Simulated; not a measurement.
Input (FCI/STO-3G):

Input:
```yaml
crystal:
  periodic: [false, false, false]
  atoms:
    - {symbol: Si, position_ang: [0.00013137, 0.09379286, -0.00506959]}
    - {symbol: H, position_ang: [-1.28673356, -0.65435788, 0.04272540]}
    - {symbol: H, position_ang: [1.28489441, -0.65874222, 0.02824883]}
basis:
  gaussian:
    orbitals: STO-3G
total_charge: 1
magnetization: {spin_polarized: true, initial_magnetization: 1}
correlation: {method: fci, electrons: outside_noble_gas}
```

End of the output:

```
integrals: 0.00 GiB planned
163 factors; integrals over basis functions are off by at most 2.4e-8 eV
mean field: 0.04 GiB planned
mean field evaluation 1: about -7794.6942 eV, gradient 5.7e0 eV
mean field evaluation 2: about -7794.6918 eV, gradient 5.6e0 eV
mean field evaluation 4: about -7795.1474 eV, gradient 5.7e-1 eV
mean field evaluation 8: about -7795.1563 eV, gradient 2.9e-6 eV
mean field -7795.15628211 eV, -286.4667096207 hartree, gradient 5.1e-6 eV, S^2 0.751742; 0 other end points of the search recorded, 0 dependent functions left out
5 core orbitals not correlated
reference -7795.14542800 eV, -286.4663107398 hartree; 3, 2 occupied and 3, 4 virtual orbitals, 163 factors
configuration interaction: 0.00 GiB planned
state -7796.34142943 eV, -286.5102629816 hartree
Total energy: -7796.34142943 eV, -286.5102629816 hartree
```
